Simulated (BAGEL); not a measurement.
# C2HF2 (SMILES F/[C]=C\F) at ROHF/6-31G(d) (density fitting with qzvpp-jkfit, spherical functions)

Aim: the energy change on altering one bond length of C2HF2 at ROHF/6-31G* (density fitting with qzvpp-jkfit, spherical functions), from 2 runs. 

The calculation is run with BAGEL 1.2.2.

1 further run of the same task is left out (set aside as unsound or not needed).

## Step 1: Starting point

The species is C2HF2 (5 atoms), meant as a doublet with charge 0. As SMILES, `F/[C]=C\F`. The shape is that of a PBE0-D4/def2-TZVP optimisation.

Bond lengths: F1–C2 1.295 Å, C2–C3 1.313 Å, C3–F4 1.341 Å, C3–H5 1.080 Å. Angles: F1–C2–C3 131.7°, C2–C3–F4 122.5°, C2–C3–H5 122.5°, F4–C3–H5 115.0°.

## Step 2: A single-point energy at ROHF/6-31G(d) (density fitting with qzvpp-jkfit, spherical functions)

Contents of input.json:

```json
{ "bagel": [

{
  "title": "molecule",
  "basis": "6-31gs.json",
  "df_basis": "qzvpp-jkfit",
  "angstrom": "true",
  "geometry": [
    { "atom": "F", "xyz": [      -1.049400,       0.476000,      -1.486200 ] },
    { "atom": "C", "xyz": [      -0.104000,      -0.180300,      -0.893200 ] },
    { "atom": "C", "xyz": [       0.314100,      -0.175100,       0.351300 ] },
    { "atom": "F", "xyz": [      -0.242000,       0.599600,       1.294700 ] },
    { "atom": "H", "xyz": [       1.131100,      -0.793900,       0.692000 ] }
  ]
},

{
  "title": "rohf",
  "nopen": 1
},

{
  "title": "print",
  "file": "orbitals.molden",
  "orbitals": "true"
}

]}
```

The basis set 6-31G* is read from a file made from the Basis Set Exchange's data (not shown).

Launch:

```console
$ BAGEL_NUM_THREADS=1 BAGEL input.json > input.out
```

The log of the run:

```text
* using 1 threads per process

  ===============================================================
  ===============================================================

  *** Geometry ***

  { "atom" : "F", "xyz" : [     -1.983079,      0.899510,     -2.808511 ] },
  { "atom" : "C", "xyz" : [     -0.196532,     -0.340718,     -1.687903 ] },
  { "atom" : "C", "xyz" : [      0.593563,     -0.330891,      0.663861 ] },
  { "atom" : "F", "xyz" : [     -0.457314,      1.133080,      2.446628 ] },
  { "atom" : "H", "xyz" : [      2.137469,     -1.500254,      1.307690 ] },

  Number of auxiliary basis functions:      322

  Since a DF basis is specified, we compute 2- and 3-index integrals:
    o Being stored without compression. Storage requirement is 0.009 GB

  Number of basis functions:       58
  Number of electrons      :       31

    * METHOD: MOLECULE                             0.09

  *** Open-shell HF ***

  === Nuclear Repulsion ===
   105.1722879601

      * DIIS with orbital gradients will be used.

  === ROHF iteration (6-31gs.json) ===
      0       -274.90149847          0.04613748           0.04
      1       -275.00150569          0.03103676           0.04
      2       -275.03658289          0.01992924           0.04
      3       -275.05976967          0.00203280           0.04
      4       -275.06062163          0.00064123           0.04
      5       -275.06081783          0.00027220           0.04
      6       -275.06085454          0.00004983           0.04
      7       -275.06086852          0.00001593           0.04
      8       -275.06087080          0.00000727           0.04
      9       -275.06087114          0.00000185           0.04
     10       -275.06087124          0.00000062           0.04
     11       -275.06087129          0.00000027           0.04
     12       -275.06087131          0.00000010           0.04
     13       -275.06087131          0.00000003           0.04
     14       -275.06087132          0.00000001           0.04
     15       -275.06087132          0.00000001           0.04
    * SCF iteration converged.

    * S^2 (ROHF) is 0.7500

    * Permanent dipole moment:
           (   -0.511980,     0.483391,     0.104377) a.u.

    * METHOD: ROHF                                 0.66

    * METHOD: PRINT                                0.01

  ===============================================================
```

Wall time 0.92 s (1 thread of Arm Neoverse V1, shared host); peak memory 0.084 GiB.

## Step 3: The distorted shape, same level

Contents of input.json:

```json
{ "bagel" : [

{
  "title" : "molecule",
  "basis" : "6-31gs.json",
  "df_basis" : "qzvpp-jkfit",
  "angstrom" : true,
  "geometry" : [
    { "atom" : "F", "xyz" : [   -1.522101,    0.804151,   -1.782701 ] },
    { "atom" : "C", "xyz" : [   -0.104000,   -0.180300,   -0.893200 ] },
    { "atom" : "C", "xyz" : [    0.314100,   -0.175100,    0.351300 ] },
    { "atom" : "F", "xyz" : [   -0.242000,    0.599600,    1.294700 ] },
    { "atom" : "H", "xyz" : [    1.131100,   -0.793900,    0.692000 ] }
  ]
},
{
  "title" : "rohf",
  "charge" : 0,
  "nopen" : 1
},
{
  "title" : "print",
  "file" : "orbitals.molden",
  "orbitals" : true
}

]}
```

The basis set 6-31G* is read from a file made from the Basis Set Exchange's data (not shown).

Launch:

```console
$ BAGEL_NUM_THREADS=1 BAGEL input.json > input.out
```

The log of the run:

```text
* using 1 threads per process

  ===============================================================
  ===============================================================

  *** Geometry ***

  { "atom" : "F", "xyz" : [     -2.876354,      1.519625,     -3.368817 ] },
  { "atom" : "C", "xyz" : [     -0.196532,     -0.340718,     -1.687903 ] },
  { "atom" : "C", "xyz" : [      0.593563,     -0.330891,      0.663861 ] },
  { "atom" : "F", "xyz" : [     -0.457314,      1.133080,      2.446628 ] },
  { "atom" : "H", "xyz" : [      2.137469,     -1.500254,      1.307690 ] },

  Number of auxiliary basis functions:      322

  Since a DF basis is specified, we compute 2- and 3-index integrals:
    o Being stored without compression. Storage requirement is 0.009 GB

  Number of basis functions:       58
  Number of electrons      :       31

    * METHOD: MOLECULE                             0.09

  *** Open-shell HF ***

  === Nuclear Repulsion ===
    93.2099988919

      * DIIS with orbital gradients will be used.

  === ROHF iteration (6-31gs.json) ===
      0       -274.59838517          0.05962442           0.04
      1       -274.57275769          0.07155634           0.04
      2       -274.66918009          0.05747081           0.04
      3       -274.91917914          0.00416262           0.04
      4       -274.92190575          0.00198592           0.04
      5       -274.92305305          0.00108967           0.04
      6       -274.92349399          0.00055580           0.04
      7       -274.92368944          0.00033549           0.04
      8       -274.92377873          0.00019317           0.04
      9       -274.92382204          0.00009351           0.04
     10       -274.92386933          0.00004766           0.04
     11       -274.92388120          0.00002175           0.04
     12       -274.92389213          0.00000963           0.04
     13       -274.92389373          0.00000453           0.04
     14       -274.92389446          0.00000222           0.04
     15       -274.92389478          0.00000111           0.04
     16       -274.92389497          0.00000054           0.04
     17       -274.92389507          0.00000038           0.04
     18       -274.92389504          0.00000022           0.04
     19       -274.92389507          0.00000011           0.04
     20       -274.92389511          0.00000006           0.04
     21       -274.92389512          0.00000002           0.04
     22       -274.92389513          0.00000001           0.04
     23       -274.92389514          0.00000001           0.04
    * SCF iteration converged.

    * S^2 (ROHF) is 0.7500

    * Permanent dipole moment:
           (   -1.372489,     0.975525,    -0.785237) a.u.

    * METHOD: ROHF                                 0.96

    * METHOD: PRINT                                0.01

  ===============================================================
```

Wall time 1.2 s (1 thread of Arm Neoverse V1, shared host); peak memory 0.084 GiB.

## Step 4: Results

Level: ROHF/6-31G* (density fitting with qzvpp-jkfit, spherical functions).

| quantity | value |
| --- | --- |
| first shape: total energy | -275.06087 Eh |
| first shape: dipole moment | 1.81 D |
| first shape: ⟨S²⟩ | 0.750 |
| distorted shape: total energy | -274.92390 Eh |
| distorted shape: dipole moment | 4.72 D |
| distorted shape: ⟨S²⟩ | 0.750 |
| energy change with the F1–C2 bond stretched from 1.295 to 1.942 Å | 3.727 eV |

With the F1–C2 bond stretched from 1.295 to 1.942 Å the energy rises by 3.73 eV (86 kcal/mol). The first shape isn't relaxed at this level, so the change isn't measured from a minimum.
